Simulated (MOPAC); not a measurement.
# PM6-D3H4 run of C4H6O2 (3-butenoic acid)

What is the vertical ionisation energy of C4H6O2 (3-butenoic acid) at PM6-D3H4? 

Program for the calculation: MOPAC 23.2.5.

5 further runs of the same task are left out: 1 that didn't finish, 4 set aside as unsound or not needed.

## (1) Starting point

C4H6O2 has 12 atoms, charge 0, and is taken as a singlet. SMILES: `C=CCC(=O)O`. Geometry: optimised at PM6-D3H4. This is a higher conformer, about 7 kJ/mol above the lowest found by a separate search.

Bond lengths: C1–C2 1.331 Å, C2–C3 1.504 Å, C3–C4 1.502 Å, C4–O5 1.207 Å, C4–O6 1.379 Å, C1–H7 1.088 Å, C1–H8 1.094 Å, C2–H9 1.092 Å, C3–H10 1.124 Å, C3–H11 1.125 Å, O6–H12 0.994 Å. Some angles: C1–C2–C3 124.2°, C2–C3–C4 112.8°, C3–C4–O5 131.2°, C3–C4–O6 109.3°, O5–C4–O6 119.5°, C1–C2–H9 122.0°, C3–C2–H9 113.8°, C2–C1–H7 122.2°, C2–C1–H8 122.5°, C2–C3–H10 110.1°.

## (2) The harmonic vibrations at PM6-D3H4

c4h6o2.mop reads:

```
THERMO(298,398,100) FORCE SINGLET PM6-D3H4 AUX(PRECISION=6) THREADS=1

C=CCC(=O)O
C     -0.606982 +1     0.948836 +1     1.505418 +1
C     -1.085176 +1     0.595753 +1     0.314239 +1
C     -0.533667 +1    -0.529219 +1    -0.517975 +1
C      0.964527 +1    -0.615917 +1    -0.458419 +1
O      1.713847 +1    -0.800562 +1     0.469956 +1
O      1.479412 +1    -0.474956 +1    -1.730126 +1
H     -1.040298 +1     1.759926 +1     2.087789 +1
H      0.251224 +1     0.449840 +1     1.964946 +1
H     -1.942389 +1     1.099295 +1    -0.138165 +1
H     -0.848427 +1    -0.406243 +1    -1.589520 +1
H     -0.951111 +1    -1.499019 +1    -0.129405 +1
H      2.471432 +1    -0.526503 +1    -1.755145 +1
```

On the command line:

```console
$ mopac c4h6o2.mop
```

c4h6o2.out, cut to the lines that bear on the results:

```text
MOPAC v23.2.5
PM6-D3H4 CALCULATION RESULTS
[...]
           Empirical Formula: C4 H6 O2  =    12 atoms
      MOLECULAR POINT GROUP   :   C1
[...]
 DIPOLE           X         Y         Z       TOTAL
 POINT-CHG.     1.580    -1.609     0.716     2.365
 HYBRID        -0.116     0.525    -0.359     0.647
 SUM            1.464    -1.083     0.357     1.856
          GRADIENT NORM =   0.01552
[...]
          ZERO POINT ENERGY      54.820 KCAL/MOL
[...]
 FREQUENCY            34.17         C  2 -- C  3         +18.5% (999.0%)      0.0%
[...]
 FREQUENCY            78.73         C  1 -- C  2         +24.5% (521.8%)      0.0%
[...]
 FREQUENCY          2690.12         C  1 -- H  8         +54.7% ( 76.9%)     99.2%
[...]
 FREQUENCY          2746.52         C  2 -- H  9         +76.4% ( 88.0%)     99.9%
[...]
 FREQUENCY          2756.83         C  3 -- H 10         +44.3% ( 65.1%)     98.2%
[...]
 FREQUENCY          2814.93         C  1 -- H  7         +58.4% ( 75.5%)     96.7%
[...]
   TEMP. (K)   PARTITION FUNCTION   H.O.F.    ENTHALPY  HEAT CAPACITY ENTROPY
                                   KCAL/MOL   CAL/MOLE    CAL/K/MOL  CAL/K/MOL
 298.00  VIB.     0.6778D+02                  2438.1300    16.6298    16.5603
         ROT.     0.1422D+06                   888.2803     2.9808    26.5587
         INT.     0.9637D+07                  3326.4103    19.6106    43.1190
         TRA.     0.7722D+27                  1480.4672     4.9680    39.2693
         TOT.                      -79.379    4806.8775    24.5786    82.3883
 298.00  VIB.     0.6778D+02                  2438.1300    16.6298    16.5603
         ROT.     0.1422D+06                   888.2803     2.9808    26.5587
[...]
           FORCE CONSTANT IN CARTESIAN COORDINATES (Millidynes/A)
    ATOM   CHEMICAL       X               Y               Z
   NUMBER   SYMBOL  FORCE CONSTANT  FORCE CONSTANT  FORCE CONSTANT
      1       C       17.437871        6.579264        2.069769
      2       C       17.995428        7.334522        2.317241
      3       C        7.083284        7.511351        6.362987
      4       C       12.337661        7.808662        6.036032
      5       O       10.693638        3.659491        0.890754
      6       O        4.310847        2.765852        4.405132
      7       H        1.826153        3.185710        0.355979
      8       H        1.857145        3.115142        0.377335
      9       H        1.847633        3.245991        0.355236
     10       H        3.606944        0.958544        0.967812
[...]
 * JOB ENDED NORMALLY *
[...]
```

It took 0.32 s on 1 thread of Arm Neoverse N1, shared host.

## (3) The doublet cation: a single-point energy at PM6-D3H4

c4h6o2.mop reads:

```
PM6-D3H4 1SCF CHARGE=1 DISP AUX(PRECISION=9) THREADS=1
C4H6O2 energy

C     -0.606982 1     0.948836 1     1.505418 1
C     -1.085176 1     0.595753 1     0.314239 1
C     -0.533667 1    -0.529219 1    -0.517975 1
C      0.964527 1    -0.615917 1    -0.458419 1
O      1.713847 1    -0.800562 1     0.469956 1
O      1.479412 1    -0.474956 1    -1.730126 1
H     -1.040298 1     1.759926 1     2.087789 1
H      0.251224 1     0.449840 1     1.964946 1
H     -1.942389 1     1.099295 1    -0.138165 1
H     -0.848427 1    -0.406243 1    -1.589520 1
H     -0.951111 1    -1.499019 1    -0.129405 1
H      2.471432 1    -0.526503 1    -1.755145 1
```

On the command line:

```console
$ mopac c4h6o2.mop
```

c4h6o2.out, cut to the lines that bear on the results:

```text
MOPAC v23.2.5
PM6-D3H4 CALCULATION RESULTS
[...]
           Empirical Formula: C4 H6 O2  =    12 atoms
      MOLECULAR POINT GROUP   :   C1
[...]
     SCF FIELD WAS ACHIEVED
[...]
                              SUM =        155.29432 KCAL/MOL = FINAL HEAT OF FORMATION
          TOTAL ENERGY            =      -1144.26102 EV
          ELECTRONIC ENERGY       =      -4049.30753 EV
          CORE-CORE REPULSION     =       2905.04651 EV
          COSMO AREA              =        124.32 SQUARE ANGSTROMS
          COSMO VOLUME            =        111.25 CUBIC ANGSTROMS
          IONIZATION POTENTIAL    =         15.876907 EV
          ALPHA SOMO LUMO (EV)    =        -15.916 -7.208
          BETA  SOMO LUMO (EV)    =        -15.877 -9.750
          NO. OF ALPHA ELECTRONS  =         17
          NO. OF BETA  ELECTRONS  =         16
          MOLECULAR WEIGHT        =         86.0902         POINT GROUP:  C1
[...]
              NET ATOMIC CHARGES AND DIPOLE CONTRIBUTIONS
  ATOM NO.   TYPE          CHARGE      No. of ELECS.   s-Pop       p-Pop
    1          C          -0.027930        4.0279     1.18417     2.84376
    2          C           0.225408        3.7746     1.16200     2.61259
    3          C          -0.483805        4.4838     1.12156     3.36225
    4          C           0.620876        3.3791     1.07750     2.30162
    5          O          -0.430991        6.4310     1.85528     4.57571
    6          O          -0.472025        6.4720     1.81772     4.65430
    7          H           0.218506        0.7815     0.78149
    8          H           0.233653        0.7663     0.76635
    9          H           0.200232        0.7998     0.79977
   10          H           0.265386        0.7346     0.73461
   11          H           0.280551        0.7194     0.71945
   12          H           0.370139        0.6299     0.62986
 DIPOLE           X         Y         Z       TOTAL
 POINT-CHG.    -6.416     3.402     2.402     7.649
 HYBRID         0.317    -0.038     0.019     0.320
 SUM           -6.099     3.364     2.421     7.374
[...]
                    (S**2)  =    0.751989
[...]
 * JOB ENDED NORMALLY *
[...]
```

It took 0.06 s on 1 thread of Arm Neoverse N1, shared host.

## (4) Results

Level: PM6-D3H4.

```
                                          quantity           value
                run 2, PM6-D3H4: heat of formation  -79.4 kcal/mol
       run 2, PM6-D3H4: lowest harmonic wavenumber         34 cm⁻¹
      run 2, PM6-D3H4: highest harmonic wavenumber       2815 cm⁻¹
                run 2, PM6-D3H4: zero-point energy    229.4 kJ/mol
                      doublet cation: total energy    -42.05082 Eh
        doublet cation: HOMO energy (over α and β)       -15.88 eV
        doublet cation: LUMO energy (over α and β)        -9.75 eV
                 doublet cation: dispersion energy    -4.54 kJ/mol
                 doublet cation: heat of formation  155.3 kcal/mol
                              doublet cation: ⟨S²⟩           0.752
vertical ionisation energy (to the doublet cation)       10.176 eV
```

In words: Removing an electron at fixed nuclei costs 10.18 eV (235 kcal/mol). All 30 modes (run 2, PM6-D3H4) are real, so the shape is a minimum at this level.
